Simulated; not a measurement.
# Nudged elastic band run: B$_{2}$H$_{2}$O

The input (input.yaml):

```yaml
crystal:
  periodic: [false, false, false]
  atoms:
    - { symbol: B, position_ang: [-0.722176, -0.141453, -0.355731] }
    - { symbol: B, position_ang: [0.636426, 0.484019, 0.169649] }
    - { symbol: O, position_ang: [0.204382, -0.8165, 0.443522] }
    - { symbol: H, position_ang: [-1.769571, -0.550378, -0.790085] }
    - { symbol: H, position_ang: [1.65094, 1.024311, 0.532645] }
magnetization:
  spin_polarized: true
basis:
  gaussian: { orbitals: def2-SVP }
hamiltonian:
  xc: pbe
  dispersion: d4
neb:
  order_check: false
  images: 5
  f_tol: 0.05
  max_iterations: 60
  final_atoms:
    - { symbol: B, position_ang: [-0.3019275, 1.74558039, -0.86999853] }
    - { symbol: B, position_ang: [0.10907537, 0.29692383, -0.05647642] }
    - { symbol: O, position_ang: [-0.68424854, -0.81151818, -0.06593105] }
    - { symbol: H, position_ang: [-0.30491795, -1.55022438, 0.44564642] }
    - { symbol: H, position_ang: [1.18201962, 0.31923734, 0.54675958] }
  initial_path:
    images:
      - { positions_ang: [[-0.722176, -0.141453, -0.355731], [0.636426, 0.484019, 0.169649], [0.204382, -0.8165, 0.443522], [-1.769571, -0.550378, -0.790085], [1.65094, 1.024311, 0.532645]] }
      - { positions_ang: [[-0.74257291, -0.00144319, -0.42335324], [0.61478297, 0.4932042, 0.15356431], [0.09301329, -0.76712306, 0.36016789], [-1.59697422, -0.66196913, -0.64689965], [1.63175187, 0.93733018, 0.55652069]] }
      - { positions_ang: [[-0.76296982, 0.13856663, -0.49097547], [0.59313995, 0.50238939, 0.13747961], [-0.01835542, -0.71774612, 0.27681377], [-1.42437745, -0.77356026, -0.50371429], [1.61256374, 0.85034936, 0.58039638]] }
      - { positions_ang: [[-0.78336672, 0.27857644, -0.55859771], [0.57149692, 0.51157459, 0.12139492], [-0.12972413, -0.66836918, 0.19345966], [-1.25178067, -0.88515139, -0.36052894], [1.59337561, 0.76336854, 0.60427207]] }
      - { positions_ang: [[-0.62288698, 0.76757776, -0.66239798], [0.4173564, 0.44002433, 0.06210447], [-0.3145656, -0.71608551, 0.10699609], [-0.93615976, -1.10684238, -0.09180382], [1.45625695, 0.61532481, 0.58510124]] }
      - { positions_ang: [[-0.46240724, 1.25657908, -0.76619826], [0.26321589, 0.36847408, 0.00281402], [-0.49940707, -0.76380184, 0.02053252], [-0.62053886, -1.32853338, 0.1769213], [1.31913828, 0.46728107, 0.56593041]] }
      - { positions_ang: [[-0.3019275, 1.74558039, -0.86999853], [0.10907537, 0.29692383, -0.05647642], [-0.68424854, -0.81151818, -0.06593105], [-0.30491795, -1.55022438, 0.44564642], [1.18201962, 0.31923734, 0.54675958]] }
```

Launched with:

```bash
$ dft run input.yaml --threads 1 --pin off --max-ram 2048MiB --backend cpu --events-out ev --progress --plain --runs-dir out
```

Output, in part (warnings, iteration lines, the closing report on the highest movable image, with atoms numbered from 0):

```
NEB end point (image 0): max|allowed force component| = 3.889e-4 eV/Å (the criterion of neb.relax_end_points is 1.000e-2)
NEB end point (image 6): max|allowed force component| = 8.627e-4 eV/Å (the criterion of neb.relax_end_points is 1.000e-2)
NEB iter   1: max|band force component| = 8.090e1 eV/Å  barrier→ = 15.0684 eV  barrier← = 11.6210 eV  Δτ_max = 0.1993 Å  (730 SCF iters)
NEB iter   2: max|band force component| = 4.468e0 eV/Å  barrier→ = 4.7987 eV  barrier← = 1.3514 eV  Δτ_max = 0.1925 Å  (190 SCF iters)
NEB iter   3: max|band force component| = 3.553e0 eV/Å  barrier→ = 4.5543 eV  barrier← = 1.1070 eV  Δτ_max = 0.1981 Å  (221 SCF iters)
NEB iter   4: max|band force component| = 1.862e0 eV/Å  barrier→ = 4.1665 eV  barrier← = 0.7191 eV  Δτ_max = 0.1893 Å  (186 SCF iters)
NEB iter   5: max|band force component| = 2.077e0 eV/Å  barrier→ = 3.8940 eV  barrier← = 0.4466 eV  Δτ_max = 0.0997 Å  (189 SCF iters)
NEB iter   6: max|band force component| = 8.068e-1 eV/Å  barrier→ = 3.8473 eV  barrier← = 0.3999 eV  Δτ_max = 0.0747 Å  (183 SCF iters)
NEB iter   7: max|band force component| = 5.940e-1 eV/Å  barrier→ = 3.8516 eV  barrier← = 0.4042 eV  Δτ_max = 0.0611 Å  (180 SCF iters)
NEB iter   8: max|band force component| = 1.349e0 eV/Å  barrier→ = 3.8554 eV  barrier← = 0.4080 eV  Δτ_max = 0.0309 Å  (181 SCF iters)
NEB iter   9: max|band force component| = 6.480e-1 eV/Å  barrier→ = 3.8455 eV  barrier← = 0.3982 eV  CI = image 5  Δτ_max = 0.0625 Å  (174 SCF iters)
NEB iter  10: max|band force component| = 7.886e-1 eV/Å  barrier→ = 3.9226 eV  barrier← = 0.4753 eV  CI = image 5  Δτ_max = 0.1211 Å  (174 SCF iters)
NEB iter  11: max|band force component| = 8.288e-1 eV/Å  barrier→ = 3.8684 eV  barrier← = 0.4210 eV  CI = image 5  Δτ_max = 0.1923 Å  (184 SCF iters)
NEB iter  12: max|band force component| = 6.010e-1 eV/Å  barrier→ = 3.9774 eV  barrier← = 0.5300 eV  CI = image 5  Δτ_max = 0.1833 Å  (183 SCF iters)
NEB iter  13: max|band force component| = 4.986e-1 eV/Å  barrier→ = 4.0081 eV  barrier← = 0.5608 eV  CI = image 5  Δτ_max = 0.0245 Å  (207 SCF iters)
NEB iter  14: max|band force component| = 3.837e-1 eV/Å  barrier→ = 4.0039 eV  barrier← = 0.5565 eV  CI = image 5  Δτ_max = 0.0277 Å  (192 SCF iters)
NEB iter  15: max|band force component| = 7.829e-2 eV/Å  barrier→ = 4.0020 eV  barrier← = 0.5546 eV  CI = image 5  Δτ_max = 0.0060 Å  (179 SCF iters)
NEB iter  16: max|band force component| = 1.996e-2 eV/Å  barrier→ = 4.0017 eV  barrier← = 0.5544 eV  CI = image 5  Δτ_max = 0.0000 Å  (802 SCF iters)
Total energy: -3420.89179137 eV, -125.7154545690 hartree
Atom 0 at    -0.279865     1.583754    -0.971741 Å, force    -0.005505    -0.007683     0.001857 eV/Å
Atom 1 at     0.121385     0.298802     0.048310 Å, force     0.015508     0.005412    -0.004259 eV/Å
Atom 2 at    -0.569057    -0.799919     0.477339 Å, force    -0.008108     0.019267     0.016916 eV/Å
Atom 3 at    -0.543149    -1.641421    -0.000969 Å, force     0.005492    -0.010483    -0.015451 eV/Å
Atom 4 at     1.270688     0.558783     0.447061 Å, force    -0.007387    -0.006514     0.000937 eV/Å
Dipole moment:     0.003378    -0.485106    -0.049463 e Å
```

It converged. The profile has 2 maxima (images 2, 5) with wells between them (image 4): this band takes more than one step, which may be the mechanism or a detour left from its start path. Neighbouring images differ by up to 2.1 eV, so the band resolves the path poorly. A vibrational analysis at the climbing image gives one clearly imaginary mode, 829i cm⁻¹: a first-order saddle point.

Final band (atoms are numbered from 1 in the order of the input):

```csv
image,path coordinate (Å),energy (eV),B1–O3 (Å),B1–H4 (Å),O3–H4 (Å)
0,0.00,0.00,1.40,1.21,2.34
1,0.67,1.48,1.59,1.19,1.76
2,1.35,3.61,1.99,1.52,1.20
3,2.02,3.55,2.48,2.35,0.98
4,2.69,3.49,2.86,3.07,0.97
5,3.37,4.00,2.80,3.38,0.97
6,4.19,3.45,2.71,3.55,0.98
```

Run time: 2.6 min on 1 thread of Intel(R) Xeon(R) Platinum 8488C (Sapphire Rapids), on a shared host, peak memory 0.13 GiB.
